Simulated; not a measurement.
System: CH4N, charge 0, doublet. CH4N (SMILES [CH2]N, doublet).
B3LYP-D3(BJ)/def2-TZVP minimum from the program:
```xyz
6

C      0.1231     0.7206    -0.0043
N     -0.0884    -0.6546     0.0035
H     -0.4969    -1.0305     0.8459
H     -0.5248    -1.0357    -0.8225
H      0.4664     1.1652     0.9184
H      0.4354     1.1594    -0.9407
```
Charge 0, spin multiplicity 2.

Atomisation energy term by term, kcal/mol (programs: the program). Radicals and triplets start from unrestricted determinants; spin-orbit coupling is neglected. Cores are frozen in correlated methods. Rows without X2C or -DK are non-relativistic. CBS(X,Y): correlation extrapolated as X^-3, Hartree-Fock from the larger set (Q,5: extrapolated as (X+1)exp(-9√X)). A bracket is a step between two methods taken in the basis named. '+ core + X2C': CCSD(T) terms for core correlation (cc-pwCVTZ) and scalar relativity (cc-pVTZ-DK). For partners of very few electrons the exact lower level stands in for a higher one.

```
term                                                basis  kcal/mol
-----------------------  --------------------------------  --------
Hartree-Fock                         CBS(cc-pVQZ,cc-pV5Z)    340.22
CCSD correlation                     CBS(cc-pVQZ,cc-pV5Z)    133.33
(T)                                  CBS(cc-pVQZ,cc-pV5Z)      7.00
CCSDT(Q) - CCSD(T)                                cc-pVTZ      0.13
core correlation                                cc-pwCVTZ      1.80
scalar relativity                         X2C, cc-pVTZ-DK     -0.47
minus zero-point energy  B3LYP-D3(BJ)/def2-TZVP, harmonic    -31.32
sum: D0                                                       450.7
```

The step beyond CCSD(T) by other levels: CCSDT(Q) in cc-pVDZ 0.41 kcal/mol.
